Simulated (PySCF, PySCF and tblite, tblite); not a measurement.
# C₅H₈O: conformers and averaged spectra, part 2 of 4

PySCF and tblite. Atoms count from 0. The steps go on from the part before.

## Step 6: Shieldings, conformer 3: PBE0/pcSseg-1

The job: settings as JSON, then the geometry in Å.

```
{"job": {"xc": "PBE0", "basis": "pcSseg-1", "kind": "nmr", "pop": false}, "charge": 0, "multiplicity": 1}
C     -2.128915     1.308772     0.958337
C     -1.208148     0.817962     0.372805
C     -0.091772     0.208432    -0.326404
C     -0.441556    -1.214369    -0.768116
C      1.150221     0.206902     0.585764
O      2.303505    -0.259069    -0.069121
H     -2.938716     1.742118     1.465053
H      0.132850     0.816805    -1.214380
H     -0.760647    -1.803973     0.088300
H      0.434609    -1.686041    -1.207239
H     -1.244968    -1.201793    -1.500874
H      1.310301     1.219108     0.986103
H      0.990698    -0.474502     1.424651
H      2.491860     0.319178    -0.817047
```

Standard output:

```text
coarse grid: 11480 points
cycle   1  E = -270.0029483495  dE =  7.029e-01  |g| = 6.640e-01  |ddm| = 3.358e+00
cycle   2  E = -269.9565147339  dE =  4.643e-02  |g| = 8.548e-01  |ddm| = 1.665e+00
cycle   3  E = -270.0892937454  dE = -1.328e-01  |g| = 1.022e-01  |ddm| = 1.069e+00
cycle   4  E = -270.0911466192  dE = -1.853e-03  |g| = 4.070e-02  |ddm| = 1.335e-01
cycle   5  E = -270.0914250788  dE = -2.785e-04  |g| = 2.361e-02  |ddm| = 4.609e-02
cycle   6  E = -270.0915583682  dE = -1.333e-04  |g| = 3.430e-03  |ddm| = 1.803e-02
cycle   7  E = -270.0915610842  dE = -2.716e-06  |g| = 6.924e-04  |ddm| = 3.071e-03
final grid: 110224 points
cycle   8  E = -270.1399235459  dE = -3.145e-05  |g| = 9.041e-03  |ddm| = 4.472e-02
cycle   9  E = -270.1399112002  dE =  1.235e-05  |g| = 1.207e-02  |ddm| = 2.176e-02
cycle  10  E = -270.1399407459  dE = -2.955e-05  |g| = 1.802e-03  |ddm| = 1.311e-02
cycle  11  E = -270.1399414398  dE = -6.939e-07  |g| = 4.606e-04  |ddm| = 1.518e-03
cycle  12  E = -270.1399414852  dE = -4.537e-08  |g| = 1.646e-04  |ddm| = 4.380e-04
cycle  13  E = -270.1399414911  dE = -5.938e-09  |g| = 2.860e-05  |ddm| = 1.382e-04
cycle  14  E = -270.1399414913  dE = -1.805e-10  |g| = 8.016e-06  |ddm| = 3.621e-05
converged SCF energy = -270.1399414913

GIAO shielding tensors (ppm)
atom      isotropic    diamagn.    paramagn.     s11        s22        s33       span
  0 C      110.150     257.650    -147.499     38.648     42.890    248.912    210.264
  1 C       96.864     263.460    -166.596     -9.576      1.800    298.368    307.943
  2 C      153.397     243.577     -90.180    139.265    152.569    168.356     29.091
  3 C      166.889     246.386     -79.497    152.429    161.976    186.262     33.833
  4 C      114.320     243.034    -128.714     86.126    109.065    147.768     61.643
  5 O      294.602     386.649     -92.047    245.066    283.723    355.016    109.950
  6 H       30.213      34.254      -4.040     25.062     25.119     40.459     15.396
  7 H       29.554      30.019      -0.466     25.936     28.456     34.269      8.333
  8 H       30.769      29.478       1.291     27.469     28.526     36.312      8.844
  9 H       29.860      29.397       0.463     24.796     29.141     35.643     10.847
 10 H       30.345      28.866       1.480     26.240     28.069     36.728     10.488
 11 H       27.443      29.288      -1.845     22.108     28.931     31.291      9.183
 12 H       28.254      29.106      -0.851     24.320     28.839     31.605      7.285
 13 H       31.945      31.327       0.618     23.428     29.182     43.225     19.797
```

Run time: 12 s. Hardware: 1 thread of Arm Neoverse V1, shared host.

Key values: HOMO -7.65 eV, LUMO 0.90 eV; dipole 1.27 D.

## Step 7: Shieldings, conformer 4: PBE0/pcSseg-1

The job: settings as JSON, then the geometry in Å.

```
{"job": {"xc": "PBE0", "basis": "pcSseg-1", "kind": "nmr", "pop": false}, "charge": 0, "multiplicity": 1}
C      2.443382    -0.745661     0.603272
C      1.442664    -0.431325     0.027793
C      0.220266    -0.031540    -0.645483
C     -0.093210     1.436254    -0.336099
C     -0.926110    -0.965121    -0.207420
O     -2.106831    -0.774538    -0.944666
H      3.326858    -1.025725     1.094396
H      0.361889    -0.149956    -1.726650
H     -0.946027     1.780768    -0.918955
H      0.761353     2.060846    -0.586100
H     -0.311277     1.562326     0.723294
H     -0.635705    -2.004361    -0.381039
H     -1.109915    -0.832845     0.869173
H     -2.428014     0.120406    -0.788198
```

Standard output:

```text
coarse grid: 11480 points
cycle   1  E = -270.0033048146  dE =  7.024e-01  |g| = 6.608e-01  |ddm| = 3.345e+00
cycle   2  E = -269.9581665970  dE =  4.514e-02  |g| = 8.495e-01  |ddm| = 1.730e+00
cycle   3  E = -270.0886851486  dE = -1.305e-01  |g| = 1.031e-01  |ddm| = 1.119e+00
cycle   4  E = -270.0906085363  dE = -1.923e-03  |g| = 3.902e-02  |ddm| = 1.332e-01
cycle   5  E = -270.0908535438  dE = -2.450e-04  |g| = 2.373e-02  |ddm| = 4.434e-02
cycle   6  E = -270.0909882659  dE = -1.347e-04  |g| = 3.410e-03  |ddm| = 1.785e-02
cycle   7  E = -270.0909909251  dE = -2.659e-06  |g| = 6.995e-04  |ddm| = 2.982e-03
final grid: 110224 points
cycle   8  E = -270.1394483219  dE = -3.196e-05  |g| = 9.474e-03  |ddm| = 3.987e-02
cycle   9  E = -270.1394333492  dE =  1.497e-05  |g| = 1.295e-02  |ddm| = 2.204e-02
cycle  10  E = -270.1394668512  dE = -3.350e-05  |g| = 1.898e-03  |ddm| = 1.379e-02
cycle  11  E = -270.1394676261  dE = -7.749e-07  |g| = 4.927e-04  |ddm| = 1.567e-03
cycle  12  E = -270.1394676791  dE = -5.297e-08  |g| = 1.591e-04  |ddm| = 4.663e-04
cycle  13  E = -270.1394676847  dE = -5.614e-09  |g| = 2.854e-05  |ddm| = 1.421e-04
cycle  14  E = -270.1394676849  dE = -1.833e-10  |g| = 7.782e-06  |ddm| = 3.581e-05
converged SCF energy = -270.1394676849

GIAO shielding tensors (ppm)
atom      isotropic    diamagn.    paramagn.     s11        s22        s33       span
  0 C      110.078     257.815    -147.737     38.499     42.812    248.923    210.424
  1 C       96.574     264.461    -167.887    -10.424      1.792    298.353    308.777
  2 C      156.027     244.453     -88.425    142.342    154.253    171.487     29.146
  3 C      167.615     247.779     -80.165    152.249    163.376    187.220     34.971
  4 C      113.744     243.616    -129.872     85.925    108.933    146.374     60.449
  5 O      298.531     386.931     -88.400    275.860    303.187    316.547     40.687
  6 H       30.217      34.348      -4.131     25.051     25.106     40.496     15.445
  7 H       29.128      28.988       0.140     25.344     27.891     34.149      8.805
  8 H       30.535      30.508       0.028     25.886     29.006     36.714     10.829
  9 H       30.139      29.061       1.078     25.887     28.153     36.376     10.490
 10 H       30.942      30.279       0.662     27.866     28.519     36.440      8.574
 11 H       27.580      28.769      -1.189     22.676     28.981     31.082      8.406
 12 H       28.124      29.919      -1.795     23.583     28.902     31.888      8.305
 13 H       30.960      32.005      -1.045     21.412     30.342     41.126     19.715
```

Run time: 12 s. Hardware: 1 thread of Arm Neoverse V1, shared host.

In short: HOMO -7.64 eV, LUMO 0.90 eV; dipole 1.58 D.

## Step 8: Shieldings, conformer 5: PBE0/pcSseg-1

The job: settings as JSON, then the geometry in Å.

```
{"job": {"xc": "PBE0", "basis": "pcSseg-1", "kind": "nmr", "pop": false}, "charge": 0, "multiplicity": 1}
C      2.149719    -0.574101    -1.522093
C      1.169327    -0.143521    -0.988067
C     -0.006959     0.371769    -0.311539
C      0.387938     1.110543     0.968938
C     -0.974418    -0.779827    -0.003562
O     -2.186543    -0.229629     0.465305
H      3.008485    -0.940433    -2.000494
H     -0.525093     1.068106    -0.981079
H     -0.510140     1.451753     1.476941
H      1.013113     1.968564     0.733806
H      0.941431     0.448545     1.632080
H     -1.144532    -1.367486    -0.918090
H     -0.526587    -1.441187     0.752599
H     -2.796418    -0.943569     0.673091
```

Standard output:

```text
coarse grid: 11480 points
cycle   1  E = -270.0030412466  dE =  7.014e-01  |g| = 6.652e-01  |ddm| = 3.329e+00
cycle   2  E = -269.9576963554  dE =  4.534e-02  |g| = 8.517e-01  |ddm| = 1.536e+00
cycle   3  E = -270.0899304339  dE = -1.322e-01  |g| = 9.200e-02  |ddm| = 9.461e-01
cycle   4  E = -270.0915040986  dE = -1.574e-03  |g| = 2.871e-02  |ddm| = 1.136e-01
cycle   5  E = -270.0916379719  dE = -1.339e-04  |g| = 1.708e-02  |ddm| = 3.568e-02
cycle   6  E = -270.0917053075  dE = -6.734e-05  |g| = 4.141e-03  |ddm| = 1.361e-02
cycle   7  E = -270.0917093863  dE = -4.079e-06  |g| = 6.616e-04  |ddm| = 3.094e-03
final grid: 110224 points
cycle   8  E = -270.1394683102  dE = -3.022e-05  |g| = 9.154e-03  |ddm| = 3.693e-02
cycle   9  E = -270.1394566692  dE =  1.164e-05  |g| = 1.200e-02  |ddm| = 1.939e-02
cycle  10  E = -270.1394860592  dE = -2.939e-05  |g| = 1.808e-03  |ddm| = 1.145e-02
cycle  11  E = -270.1394867693  dE = -7.101e-07  |g| = 4.501e-04  |ddm| = 1.448e-03
cycle  12  E = -270.1394868134  dE = -4.413e-08  |g| = 1.523e-04  |ddm| = 4.213e-04
cycle  13  E = -270.1394868184  dE = -4.967e-09  |g| = 2.963e-05  |ddm| = 1.304e-04
cycle  14  E = -270.1394868186  dE = -1.903e-10  |g| = 7.497e-06  |ddm| = 3.570e-05
converged SCF energy = -270.1394868186

GIAO shielding tensors (ppm)
atom      isotropic    diamagn.    paramagn.     s11        s22        s33       span
  0 C      110.924     257.350    -146.426     38.467     44.043    250.264    211.797
  1 C       95.904     263.705    -167.801    -11.043      0.319    298.435    309.477
  2 C      156.981     240.938     -83.957    144.677    155.674    170.591     25.914
  3 C      166.430     245.971     -79.541    151.004    161.906    186.381     35.377
  4 C      114.371     243.074    -128.703     93.020    102.558    147.534     54.513
  5 O      304.913     385.705     -80.793    253.754    280.728    380.256    126.502
  6 H       30.269      34.172      -3.903     25.087     25.130     40.592     15.505
  7 H       29.059      28.378       0.682     25.350     27.747     34.082      8.732
  8 H       29.850      28.939       0.911     24.595     29.082     35.873     11.278
  9 H       30.335      28.473       1.863     26.184     28.092     36.729     10.546
 10 H       30.863      29.276       1.587     27.680     28.604     36.305      8.625
 11 H       27.477      29.252      -1.775     22.410     28.831     31.190      8.780
 12 H       28.057      29.914      -1.857     24.143     28.537     31.491      7.348
 13 H       31.172      29.912       1.260     21.318     27.138     45.059     23.741
```

It took 12 s on 1 thread of Arm Neoverse V1, shared host.

This run: HOMO -7.78 eV, LUMO 1.17 eV; dipole 1.44 D.

## Step 9: Couplings, conformer 1: B3LYP/6-31G*+pcJ-1

The job: settings as JSON, then the geometry in Å.

```
{"job": {"xc": "B3LYP", "basis": {"default": "6-31G*", "H": "pcJ-1"}, "nuclei": ["H", "F", "P", "Si", "B"], "kind": "j"}, "charge": 0, "multiplicity": 1}
C      1.859868     1.347955     0.807371
C      0.935264     0.854966     0.228598
C     -0.160260     0.180031    -0.446247
C     -1.502687     0.768247    -0.010408
C     -0.088773    -1.327097    -0.133337
O      1.087999    -1.925643    -0.613690
H      2.655582     1.816349     1.305367
H     -0.033087     0.312191    -1.527725
H     -2.316838     0.278223    -0.539299
H     -1.535980     1.833505    -0.226572
H     -1.647001     0.628270     1.058969
H     -0.184129    -1.475543     0.953299
H     -0.911584    -1.847274    -0.629861
H      1.840949    -1.444653    -0.248632
```

Standard output:

```text
coarse grid: 11480 points
cycle   1  E = -270.4369367628  dE =  6.921e-01  |g| = 7.264e-01  |ddm| = 3.436e+00
cycle   2  E = -270.3613819005  dE =  7.555e-02  |g| = 9.767e-01  |ddm| = 1.640e+00
cycle   3  E = -270.5451167602  dE = -1.837e-01  |g| = 1.183e-01  |ddm| = 1.049e+00
cycle   4  E = -270.5478883032  dE = -2.772e-03  |g| = 4.320e-02  |ddm| = 1.425e-01
cycle   5  E = -270.5481511069  dE = -2.628e-04  |g| = 2.946e-02  |ddm| = 5.789e-02
cycle   6  E = -270.5483658888  dE = -2.148e-04  |g| = 4.576e-03  |ddm| = 2.652e-02
cycle   7  E = -270.5483708053  dE = -4.917e-06  |g| = 1.065e-03  |ddm| = 4.089e-03
final grid: 110224 points
cycle   8  E = -270.5003004720  dE = -3.587e-05  |g| = 6.503e-03  |ddm| = 3.067e-02
cycle   9  E = -270.5002955662  dE =  4.906e-06  |g| = 7.862e-03  |ddm| = 1.271e-02
cycle  10  E = -270.5003110278  dE = -1.546e-05  |g| = 1.420e-03  |ddm| = 7.963e-03
cycle  11  E = -270.5003114809  dE = -4.531e-07  |g| = 3.915e-04  |ddm| = 1.404e-03
cycle  12  E = -270.5003115142  dE = -3.330e-08  |g| = 1.531e-04  |ddm| = 4.666e-04
cycle  13  E = -270.5003115193  dE = -5.119e-09  |g| = 3.287e-05  |ddm| = 1.537e-04
cycle  14  E = -270.5003115195  dE = -2.156e-10  |g| = 7.392e-06  |ddm| = 3.480e-05
converged SCF energy = -270.5003115195

Indirect spin-spin couplings (Hz)
  i      j    bonds     total        FC       PSO       DSO        SD
  6 H    7 H    4     -3.909    -3.366     1.006    -1.549         -
  6 H    8 H    5     -0.718    -0.252     0.889    -1.355         -
  6 H    9 H    5     -0.254     0.109     0.453    -0.816         -
  6 H   10 H    5     -0.222     0.138     0.446    -0.806         -
  6 H   11 H    5     -0.210     0.140     0.412    -0.762         -
  6 H   12 H    5     -0.743    -0.238     0.930    -1.435         -
  7 H    8 H    3      4.200     4.200     0.300    -0.301         -
  7 H    9 H    3      3.795     3.828     0.339    -0.372         -
  7 H   10 H    3     14.051    14.890     1.939    -2.778         -
  7 H   11 H    3     10.262    11.119     1.867    -2.724         -
  7 H   12 H    3      4.276     4.218     0.263    -0.205         -
  7 H   13 H    4     -0.317    -0.222     0.286    -0.381         -
  8 H    9 H    2    -13.956   -13.440     2.166    -2.682         -
  8 H   10 H    2    -13.244   -12.755     2.105    -2.593         -
  8 H   11 H    4     -0.325    -0.209     0.393    -0.508         -
  8 H   12 H    4      0.320    -0.149    -0.954     1.423         -
  8 H   13 H    5     -0.390     0.050     1.021    -1.461         -
  9 H   10 H    2    -14.371   -13.906     2.117    -2.582         -
  9 H   11 H    4     -0.912    -0.500     1.075    -1.487         -
  9 H   12 H    4     -0.633    -0.220     1.073    -1.485         -
  9 H   13 H    5     -0.518    -0.183     0.831    -1.166         -
 10 H   11 H    4      0.237    -0.260    -0.966     1.463         -
 10 H   12 H    4     -0.337    -0.257     0.305    -0.386         -
 10 H   13 H    5     -0.226     0.031     0.637    -0.894         -
 11 H   12 H    2    -10.885   -10.510     1.623    -1.998         -
 11 H   13 H    3      1.009     1.225     0.756    -0.971         -
 12 H   13 H    3     15.655    17.019     3.153    -4.518         -
```

It took 15 s on 1 thread of Arm Neoverse V1, shared host.

In short: HOMO -7.10 eV, LUMO 1.01 eV; dipole 1.45 D.

## Step 10: Couplings, conformer 2: B3LYP/6-31G*+pcJ-1

The job: settings as JSON, then the geometry in Å.

```
{"job": {"xc": "B3LYP", "basis": {"default": "6-31G*", "H": "pcJ-1"}, "nuclei": ["H", "F", "P", "Si", "B"], "kind": "j"}, "charge": 0, "multiplicity": 1}
C      2.235125    -0.765381     0.657999
C      1.299925    -0.324380     0.054626
C      0.106515     0.174406    -0.607395
C     -0.271500     1.550996    -0.055424
C     -1.040381    -0.836625    -0.401864
O     -1.353643    -1.040301     0.951596
H      3.084379    -1.131219     1.153543
H      0.308109     0.249211    -1.682525
H     -1.105134     1.961933    -0.620252
H      0.572062     2.234181    -0.122888
H     -0.568813     1.462886     0.987165
H     -1.954280    -0.457406    -0.865569
H     -0.771324    -1.790199    -0.882556
H     -0.541717    -1.288575     1.411378
```

Standard output:

```text
coarse grid: 11480 points
cycle   1  E = -270.4356636831  dE =  6.944e-01  |g| = 7.278e-01  |ddm| = 3.434e+00
cycle   2  E = -270.3485946060  dE =  8.707e-02  |g| = 1.003e+00  |ddm| = 1.654e+00
cycle   3  E = -270.5446444441  dE = -1.960e-01  |g| = 1.194e-01  |ddm| = 1.092e+00
cycle   4  E = -270.5474892981  dE = -2.845e-03  |g| = 4.288e-02  |ddm| = 1.456e-01
cycle   5  E = -270.5477413822  dE = -2.521e-04  |g| = 2.970e-02  |ddm| = 5.739e-02
cycle   6  E = -270.5479577526  dE = -2.164e-04  |g| = 5.228e-03  |ddm| = 2.719e-02
cycle   7  E = -270.5479643450  dE = -6.592e-06  |g| = 9.989e-04  |ddm| = 4.798e-03
final grid: 110224 points
cycle   8  E = -270.5002864930  dE = -3.545e-05  |g| = 6.336e-03  |ddm| = 3.123e-02
cycle   9  E = -270.5002823886  dE =  4.104e-06  |g| = 7.562e-03  |ddm| = 1.216e-02
cycle  10  E = -270.5002967266  dE = -1.434e-05  |g| = 1.014e-03  |ddm| = 7.198e-03
cycle  11  E = -270.5002969296  dE = -2.030e-07  |g| = 4.221e-04  |ddm| = 1.131e-03
cycle  12  E = -270.5002969690  dE = -3.936e-08  |g| = 1.485e-04  |ddm| = 4.395e-04
cycle  13  E = -270.5002969741  dE = -5.119e-09  |g| = 3.353e-05  |ddm| = 1.551e-04
cycle  14  E = -270.5002969743  dE = -2.138e-10  |g| = 8.347e-06  |ddm| = 3.577e-05
converged SCF energy = -270.5002969743

Indirect spin-spin couplings (Hz)
  i      j    bonds     total        FC       PSO       DSO        SD
  6 H    7 H    4     -3.984    -3.434     1.019    -1.569         -
  6 H    8 H    5     -0.812    -0.342     0.895    -1.366         -
  6 H    9 H    5     -0.266     0.089     0.428    -0.784         -
  6 H   10 H    5     -0.212     0.146     0.460    -0.818         -
  6 H   11 H    5     -0.738    -0.231     0.935    -1.442         -
  6 H   12 H    5     -0.232     0.129     0.443    -0.804         -
  7 H    8 H    3      5.032     5.002     0.233    -0.203         -
  7 H    9 H    3      3.001     3.095     0.444    -0.538         -
  7 H   10 H    3     14.070    14.909     1.917    -2.756         -
  7 H   11 H    3      2.186     2.144     0.297    -0.255         -
  7 H   12 H    3      2.604     2.457     0.104     0.043         -
  7 H   13 H    4     -1.130    -0.546     1.283    -1.867         -
  8 H    9 H    2    -13.453   -12.949     2.145    -2.649         -
  8 H   10 H    2    -13.886   -13.439     1.997    -2.444         -
  8 H   11 H    4      0.262    -0.193    -0.917     1.371         -
  8 H   12 H    4     -0.373     0.061     1.036    -1.470         -
  8 H   13 H    5     -0.468     0.011     1.065    -1.543         -
  9 H   10 H    2    -14.054   -13.610     2.052    -2.496         -
  9 H   11 H    4     -0.444    -0.013     1.119    -1.551         -
  9 H   12 H    4      1.686     2.181     1.303    -1.798         -
  9 H   13 H    5     -0.220     0.081     0.672    -0.972         -
 10 H   11 H    4     -0.373    -0.293     0.207    -0.287         -
 10 H   12 H    4     -1.064    -0.513     1.222    -1.773         -
 10 H   13 H    5      0.294     0.065    -0.561     0.791         -
 11 H   12 H    2    -11.177   -10.781     1.678    -2.073         -
 11 H   13 H    3     15.592    16.947     3.129    -4.484         -
 12 H   13 H    3      0.679     0.923     0.780    -1.024         -
```

It took 15 s on 1 thread of Arm Neoverse V1, shared host.

This run: HOMO -7.15 eV, LUMO 1.01 eV; dipole 1.37 D.

## Step 11: Couplings, conformer 3: B3LYP/6-31G*+pcJ-1

The job: settings as JSON, then the geometry in Å.

```
{"job": {"xc": "B3LYP", "basis": {"default": "6-31G*", "H": "pcJ-1"}, "nuclei": ["H", "F", "P", "Si", "B"], "kind": "j"}, "charge": 0, "multiplicity": 1}
C     -2.128915     1.308772     0.958337
C     -1.208148     0.817962     0.372805
C     -0.091772     0.208432    -0.326404
C     -0.441556    -1.214369    -0.768116
C      1.150221     0.206902     0.585764
O      2.303505    -0.259069    -0.069121
H     -2.938716     1.742118     1.465053
H      0.132850     0.816805    -1.214380
H     -0.760647    -1.803973     0.088300
H      0.434609    -1.686041    -1.207239
H     -1.244968    -1.201793    -1.500874
H      1.310301     1.219108     0.986103
H      0.990698    -0.474502     1.424651
H      2.491860     0.319178    -0.817047
```

Standard output:

```text
coarse grid: 11480 points
cycle   1  E = -270.4330908626  dE =  6.922e-01  |g| = 7.292e-01  |ddm| = 3.497e+00
cycle   2  E = -270.3517172847  dE =  8.137e-02  |g| = 9.920e-01  |ddm| = 1.860e+00
cycle   3  E = -270.5425525398  dE = -1.908e-01  |g| = 1.242e-01  |ddm| = 1.231e+00
cycle   4  E = -270.5455745185  dE = -3.022e-03  |g| = 4.710e-02  |ddm| = 1.649e-01
cycle   5  E = -270.5458950102  dE = -3.205e-04  |g| = 3.148e-02  |ddm| = 6.113e-02
cycle   6  E = -270.5461435873  dE = -2.486e-04  |g| = 4.021e-03  |ddm| = 2.772e-02
cycle   7  E = -270.5461472900  dE = -3.703e-06  |g| = 1.104e-03  |ddm| = 4.312e-03
final grid: 110224 points
cycle   8  E = -270.4984764244  dE = -3.356e-05  |g| = 6.384e-03  |ddm| = 2.797e-02
cycle   9  E = -270.4984717712  dE =  4.653e-06  |g| = 7.688e-03  |ddm| = 1.270e-02
cycle  10  E = -270.4984867065  dE = -1.494e-05  |g| = 1.339e-03  |ddm| = 7.802e-03
cycle  11  E = -270.4984871203  dE = -4.139e-07  |g| = 4.018e-04  |ddm| = 1.389e-03
cycle  12  E = -270.4984871582  dE = -3.791e-08  |g| = 1.072e-04  |ddm| = 4.317e-04
cycle  13  E = -270.4984871610  dE = -2.738e-09  |g| = 2.492e-05  |ddm| = 1.264e-04
cycle  14  E = -270.4984871611  dE = -1.024e-10  |g| = 8.720e-06  |ddm| = 2.856e-05
converged SCF energy = -270.4984871611

Indirect spin-spin couplings (Hz)
  i      j    bonds     total        FC       PSO       DSO        SD
  6 H    7 H    4     -4.058    -3.514     0.986    -1.529         -
  6 H    8 H    5     -0.232     0.121     0.415    -0.768         -
  6 H    9 H    5     -0.799    -0.335     0.877    -1.341         -
  6 H   10 H    5     -0.243     0.124     0.473    -0.839         -
  6 H   11 H    5     -0.205     0.119     0.362    -0.685         -
  6 H   12 H    5     -0.192     0.140     0.442    -0.774         -
  6 H   13 H    6     -0.313     0.011     0.638    -0.962         -
  7 H    8 H    3     13.040    13.876     1.912    -2.747         -
  7 H    9 H    3      3.179     3.206     0.355    -0.383         -
  7 H   10 H    3      4.362     4.313     0.193    -0.144         -
  7 H   11 H    3      3.317     3.308     0.331    -0.322         -
  7 H   12 H    3     10.801    11.670     1.864    -2.733         -
  7 H   13 H    4      0.503    -0.151    -1.264     1.919         -
  8 H    9 H    2    -13.892   -13.448     1.994    -2.438         -
  8 H   10 H    2    -14.016   -13.560     2.100    -2.556         -
  8 H   11 H    4     -0.632    -0.194     1.034    -1.472         -
  8 H   12 H    4      0.223    -0.271    -0.960     1.454         -
  8 H   13 H    5     -0.513    -0.006     1.164    -1.671         -
  9 H   10 H    2    -13.403   -12.909     2.111    -2.605         -
  9 H   11 H    4     -0.853    -0.294     1.212    -1.771         -
  9 H   12 H    4     -0.305    -0.268     0.120    -0.157         -
 10 H   11 H    4      1.731     2.232     1.304    -1.805         -
 10 H   12 H    4     -0.578    -0.138     1.140    -1.580         -
 10 H   13 H    5     -0.217     0.074     0.702    -0.993         -
 11 H   12 H    2    -12.149   -11.798     1.624    -1.974         -
 11 H   13 H    3      1.710     1.912     0.747    -0.949         -
 12 H   13 H    3     16.075    17.463     3.179    -4.567         -
```

Run time: 15 s. Hardware: 1 thread of Arm Neoverse V1, shared host.

This run: HOMO -7.06 eV, LUMO 0.83 eV; dipole 1.31 D.

[end of part 2 of 4]
